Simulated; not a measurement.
System: chalcopyrite AgGaS2. Method: B3LYP (VWN-RPA form) (plane waves, PAW).

Input file:

Input:
```yaml
crystal:
  lattice:
    - [-2.8787, 2.8787, 5.152]
    - [2.8787, -2.8787, 5.152]
    - [2.8787, 2.8787, -5.152]
  atoms:
    - { symbol: Ga, position: [0.5, 0.5, 0.0] }
    - { symbol: Ga, position: [0.25, 0.75, 0.5] }
    - { symbol: Ag, position: [0.0, 0.0, 0.0] }
    - { symbol: Ag, position: [0.75, 0.25, 0.5] }
    - { symbol: S, position: [0.875, 0.8418315362, 0.4668315362] }
    - { symbol: S, position: [0.1581684638, 0.625, 0.0331684638] }
    - { symbol: S, position: [0.375, 0.4081684638, 0.5331684638] }
    - { symbol: S, position: [0.5918315362, 0.125, 0.9668315362] }
basis:
  ecutwfc: 460
  ecutrho_ratio: 4
  xc_grid: 2
kpoints:
  mp_grid: { grid: [6, 6, 6] }
hamiltonian:
  xc: b3lyp
  dispersion: none
  pseudopotentials: { kind: paw }
scf:
  occupations: { method: fermi_dirac, width: 0.01 }
  convergence: { dr2_threshold: 0.0000000008 }
output:
  forces: true
  stress: true
  eigenvalues: true
```

From the output:

```
WARN output.stress: scf.exx.energy_threshold = 1e-6 eV is looser than the 8e-8 eV advised for a stress under a hybrid functional (1e-8 eV for each atom of the …
Crystal: 8 atoms, lattice volume = 170.777 Å³
Basis set: ecut = 460 eV, 3867 PW (Γ), exchange–correlation on 96×96×96 points (8 copies of the dense FFT grid, shifted against one another)
Bands: 53, of which v1, the nominal top of the filled ones, is band 44 counted from 1 (43 counted from 0)
Symmetry: 8 space group operations
Space group: I-42d (ITA 122), of the structure as read, at distance tolerance 5.5e-5 Å
k-points: 30 of 216 (time reversal used)
Functional: x = 0.1 slater + 0.9 b88, c = 0.19 vwn_rpa + 0.81 lyp, warm-up for x = 0.08 slater + 0.72 b88 + 0.2 exact, c = 0.19 vwn_rpa + 0.81 lyp
SCF iter   1: F=—  HF=-26412.493936 eV  |F-HF|=—  |Δ(HF+E_count)|=         —  Δρ=5.89e-3  dr2=6.67e-2
SCF iter   2: F=—  HF=-26412.472226 eV  |F-HF|=—  |Δ(HF+E_count)|=   2.17e-2  Δρ=1.77e-3  dr2=5.44e-3
  ...
Crystal: 8 atoms, lattice volume = 170.777 Å³
Initial density: handed on by an earlier stage of this run
Functional: x = 0.08 slater + 0.72 b88 + 0.2 exact, c = 0.19 vwn_rpa + 0.81 lyp
Crystal: 8 atoms, lattice volume = 170.777 Å³
SCF iter   4: F=—  HF=-26423.513685 eV  |F-HF|=—  |Δ(HF+E_count)|=   3.10e-8  Δρ=1.48e-6  dr2=5.15e-9
SCF iter   5: F=-26423.513685 eV  HF=-26423.513685 eV  |F-HF|=2.76e-10  |Δ(HF+E_count)|=   1.21e-9  Δρ=4.24e-7  dr2=4.54e-10
SCF 3 converged in 5 iterations: F = -26423.513685 eV  dr2 = 4.54e-10
Free energy (F): -26423.513685 eV
Internal energy: -26423.513685 eV  (E = F + TS)
E sigma→0 (E₀):  -26423.513685 eV
Fermi energy:    7.927975 eV
--- Forces (eV/Å), atoms counted from 1 ---
  atom   1  Ga     0.00000000    -0.00000000    -0.00000000
  atom   2  Ga     0.00000000     0.00000000     0.00000000
  atom   3  Ag     0.00000000     0.00000000    -0.00000000
  atom   4  Ag     0.00000000    -0.00000000     0.00000000
  atom   5  S     -0.41501972     0.00000000     0.00000000
  atom   6  S     -0.00000000     0.41501972    -0.00000000
  atom   7  S      0.41501972     0.00000000     0.00000000
  atom   8  S     -0.00000000    -0.41501972     0.00000000
--- Stress (GPa, compression-positive) ---
        4.081577      -0.000000       0.000000
       -0.000000       4.081577       0.000000
        0.000000      -0.000000       4.465754
  P = ⅓ Tr σ = 4.2096 GPa (42.096 kbar)
```

The PAW data were made under PBE.

Note: cell and atoms aren't relaxed at this level (largest force 0.42 eV/Å, pressure 4.2 GPa).

The result took about 12 core-minutes (a rough figure).

The program is an electronic-structure code.
